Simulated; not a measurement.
Consider the substitution at a C–N bond: `CNC1C=N1` + H–F → `FC1C=N1` + CH₃NH₂.

Isolated molecules relaxed with PBE0-D4/def2-TZVP; ΔE leaves out vibrations. CBS: MP2 limit from def2 TZ/QZ plus the TZ coupled-cluster correction, frozen cores. This one scheme is used for every species. Functionals use def2-TZVPP. B3LYP here is the variant with VWN-RPA as its local correlation; programs differ in this. One conformer a species, not always the lowest.

`CNC1C=N1`:

Z-matrix (Å, degrees):
```
C
N 1 1.451
H 1 1.093 2 109.2
H 1 1.091 2 109.5 3 117.4
H 1 1.098 2 113.7 3 -120.6
C 2 1.407 1 114.6 3 59.3
H 2 1.011 1 111.5 3 -173.2
N 6 1.544 2 121.0 1 82.6
C 6 1.431 2 123.0 1 141.9
H 6 1.087 2 113.1 1 -59.1
H 9 1.086 6 151.6 2 70.9
```

H–F:

Cartesian coordinates in Å:
```
F -0.250 0.180 0.342
H 0.250 -0.180 -0.342
```

`FC1C=N1`:

```xyz
6

F     0.504    1.603    0.048
C    -0.254    0.481    0.184
C     0.216   -0.744   -0.355
N     0.375   -0.642    0.891
H    -1.287    0.739    0.386
H     0.446   -1.438   -1.154
```

CH₃NH₂:

```xyz
7

C     0.278   -0.040    0.494
N    -0.682    0.153   -0.580
H     1.279   -0.368    0.178
H    -0.109   -0.781    1.197
H     0.394    0.894    1.049
H    -0.812   -0.705   -1.100
H    -0.347    0.845   -1.238
```

```tsv
level	ΔE (kJ/mol)
PBE-D4	20.5
ωB97M-V	16.1
B3LYP	9.3
HF/def2-TZVPP	0.6
CCSD/def2-TZVPP	22.6
CCSD(T)/def2-TZVPP	26.3
MP2/def2-QZVPP	38.0
CCSD/CBS(def2)	25.5
```

Task: What does CCSD(T)/CBS give? (Best estimate.)

Result: the program gave: +29.2 kJ/mol. The listed levels differ from it by -8.7, -13.1, -19.9, -28.6, -6.6, -2.9, 8.8, -3.7 kJ/mol.

Largest T1 diagnostic among the species: 0.012.

The D4 term adds +8.6 kJ/mol with B3LYP and +4.9 kJ/mol with PBE0; it sums over pairs of atoms, weighted by their polarisabilities, and B3LYP, whose exchange is more repulsive, gets the larger term. In def2-TZVPP, CCSD(T) changes the Hartree–Fock value by +25.7 kJ/mol (the triples alone add +3.7 kJ/mol) and MP2 changes it by +35.7 kJ/mol.

CCSD(T)/CBS has its own doubt, a few kJ/mol and more with outer-core shells, so smaller differences from it don't rank the levels.

Wall times of runs on species here (2 to 11 atoms): CCSD(T)/def2-QZVPP single point, 0.75 s on 2 threads; PBE0-D4/def2-TZVPP single point (4 runs), 0.15 to 3.3 s each on 2 to 4 threads; B97M-V/def2-TZVPP single point (3 runs), 0.45 to 4.7 s each on 2 threads; PBE0-D4/def2-TZVP relaxation (4 runs), 0.76 to 44 s each on 2 to 4 threads; MP2/def2-QZVPP single point (3 runs), 4.9 to 31 s each on 2 to 4 threads; PBE0-D4/def2-TZVP vibrational analysis (3 runs), 1.2 to 44 s each on 2 threads. They ran on Arm Neoverse N1 or Arm Neoverse V1 (where recorded). Some hosts were shared, and the program was a development build.
